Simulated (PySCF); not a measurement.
# One shape, several levels: C2H6OP2 (SMILES CO/C=P/P)

Wanted: a comparison of 4 runs (CCSD(T)/STO-3G, CCSD(T)/3-21G, CCSD(T)/6-31G*, CCSD(T)/6-31+G*) of C2H6OP2. 

The results are computed with PySCF 2.14.0.

### 1 The system as given

C2H6OP2: 11 atoms, total charge 0, spin state singlet. As SMILES, `CO/C=P/P`. The coordinates come from a GFN2-xTB relaxation. This is one conformer, not always the lowest.

Bond lengths: C1–O2 1.410 Å, O2–C3 1.341 Å, C3–P4 1.687 Å, P4–P5 2.164 Å, C1–H6 1.089 Å, C1–H7 1.095 Å, C1–H8 1.095 Å, C3–H9 1.089 Å, P5–H10 1.393 Å, P5–H11 1.393 Å. Some angles: C1–O2–C3 116.5°, O2–C3–P4 120.5°, C3–P4–P5 95.9°, O2–C1–H6 106.4°, O2–C1–H7 110.9°, O2–C1–H8 111.2°, O2–C3–H9 116.7°, P4–C3–H9 122.8°, P4–P5–H10 95.0°, P4–P5–H11 95.0°.

### 2 The energy at CCSD(T)/STO-3G (run 1)

Contents of run.py:

```python
# CO/C=P/P
from pyscf import gto, scf, cc

mol = gto.M(
    atom=[
    ('C', (-2.109430, 0.219370, 0.952690)),
    ('O', (-1.390400, 0.341490, -0.253600)),
    ('C', (-0.076640, 0.077390, -0.196810)),
    ('P', (0.865550, 0.121030, -1.595300)),
    ('P', (2.731410, -0.380540, -0.620400)),
    ('H', (-3.125010, 0.549190, 0.740830)),
    ('H', (-2.126880, -0.821380, 1.293500)),
    ('H', (-1.675310, 0.847110, 1.738110)),
    ('H', (0.333730, -0.156280, 0.783960)),
    ('H', (3.485530, 0.569180, -1.305180)),
    ('H', (3.087450, -1.366570, -1.537800)),
],
    charge=0,
    spin=0,
    max_memory=1860,
    basis='sto-3g',
    verbose=3,
)

myscf = scf.RHF(mol)
myscf.conv_tol = 1e-10
myscf.kernel()
if not myscf.converged:
    myscf = myscf.newton().run(myscf.mo_coeff, myscf.mo_occ)

mycc = cc.CCSD(myscf, frozen=13)
mycc.kernel()
e_t = mycc.ccsd_t()
e_final = mycc.e_tot + e_t
print('E = %.10f Eh' % e_final)
```

The run is started by

```console
$ OMP_NUM_THREADS=1 python run.py
```

Standard output:

```text
converged SCF energy = -825.913616147614
E(CCSD) = -826.2138141240248  E_corr = -0.3001979764110011
CCSD(T) correction = -0.00530657245534498
E = -826.2191206965 Eh
```

It took 1.2 s on 1 thread of Arm Neoverse V1, shared host; peak memory 0.11 GiB.

### 3 The energy at CCSD(T)/3-21G (run 2)

Contents of input.xyz:

```xyz
11
C2H6OP2
C     -2.109430     0.219370     0.952690
O     -1.390400     0.341490    -0.253600
C     -0.076640     0.077390    -0.196810
P      0.865550     0.121030    -1.595300
P      2.731410    -0.380540    -0.620400
H     -3.125010     0.549190     0.740830
H     -2.126880    -0.821380     1.293500
H     -1.675310     0.847110     1.738110
H      0.333730    -0.156280     0.783960
H      3.485530     0.569180    -1.305180
H      3.087450    -1.366570    -1.537800
```

Contents of job.py:

```python
from pyscf import gto, cc

system = gto.M(
    atom='input.xyz',
    max_memory=1860,
    verbose=3,
    basis='3-21g',
)

mf = system.RHF()
mf.conv_tol = 1e-10
mf.kernel()
if not mf.converged:
    mf = mf.newton().run(mf.mo_coeff, mf.mo_occ)

mycc = cc.CCSD(mf, frozen=13)
mycc.kernel()
e_t = mycc.ccsd_t()
e_tot = mycc.e_tot + e_t
print('Final energy', e_tot)
```

The run is started by

```console
$ OMP_NUM_THREADS=1 python job.py
```

Standard output:

```text
converged SCF energy = -831.151372508325
E(CCSD) = -831.6181862660856  E_corr = -0.4668137577600318
CCSD(T) correction = -0.0142282902690487
Final energy -831.6324145563547
```

Run time: 8.7 s. Hardware: 1 thread of Arm Neoverse V1, shared host; peak memory 0.21 GiB.

Run 3 isn't shown in full; the table further down has it.

### 4 The energy at CCSD(T)/6-31+G(d) (spherical functions) (run 4)

Contents of job.py:

```python
from pyscf import gto, cc

molecule = gto.Mole()
molecule.atom = '''
C     -2.109430     0.219370     0.952690
O     -1.390400     0.341490    -0.253600
C     -0.076640     0.077390    -0.196810
P      0.865550     0.121030    -1.595300
P      2.731410    -0.380540    -0.620400
H     -3.125010     0.549190     0.740830
H     -2.126880    -0.821380     1.293500
H     -1.675310     0.847110     1.738110
H      0.333730    -0.156280     0.783960
H      3.485530     0.569180    -1.305180
H      3.087450    -1.366570    -1.537800
'''
molecule.charge = 0
molecule.max_memory = 1860
molecule.verbose = 3
molecule.basis = '6-31+g*'
molecule.build()

hf = molecule.RHF()
hf.conv_tol = 1e-10
hf.kernel()
if not hf.converged:
    hf = hf.newton().run(hf.mo_coeff, hf.mo_occ)

mycc = cc.CCSD(hf, frozen=13)
mycc.kernel()
e_t = mycc.ccsd_t()
e_tot = mycc.e_tot + e_t
print(f'total energy: {e_tot:.8f} hartree')
```

The run is started by

```console
$ OMP_NUM_THREADS=1 python job.py
```

Standard output:

```text
converged SCF energy = -835.474594763832
E(CCSD) = -836.175801104454  E_corr = -0.7012063406218472
CCSD(T) correction = -0.0259953951191838
total energy: -836.20179650 hartree
```

Wall time 1.9 min (1 thread of Arm Neoverse V1, shared host); peak memory 0.84 GiB.

### 5 All runs side by side

| run | level | energy (Eh) | dipole moment (D) of the reference | HOMO energy (eV) | LUMO energy (eV) | wall time |
| --- | --- | --- | --- | --- | --- | --- |
| 1 | CCSD(T)/STO-3G | -826.219121 | 1.82 | -5.49 | 6.75 | 1.2 s |
| 2 | CCSD(T)/3-21G | -831.632415 | 3.33 | -8.78 | 2.35 | 8.7 s |
| 3 | CCSD(T)/6-31G* (spherical functions) | -836.186203 | 3.03 | -8.65 | 2.49 | 45 s |
| 4 | CCSD(T)/6-31+G* (spherical functions) | -836.201796 | 2.91 | -8.76 | 1.74 | 1.9 min |

### 6 Outcome

| quantity | value |
| --- | --- |
| run 4: total energy | -836.20180 Eh |
| run 4: dipole moment (Hartree–Fock density) | 2.91 D |
| run 4: HOMO energy (Hartree–Fock orbitals) | -8.76 eV |
| run 4: LUMO energy (Hartree–Fock orbitals) | 1.74 eV |
| run 4: HOMO–LUMO gap (Hartree–Fock orbitals) | 10.50 eV |
| run 4: correlation energy (13 core orbitals frozen) | -727.2 mEh |
| run 4: (T) correction | -26.00 mEh |
| run 4: T1 diagnostic | 0.016 |

**Reading.** In run 1 the basis is minimal, so the values are rough. All runs together took 2.8 min, the longest 1.9 min.
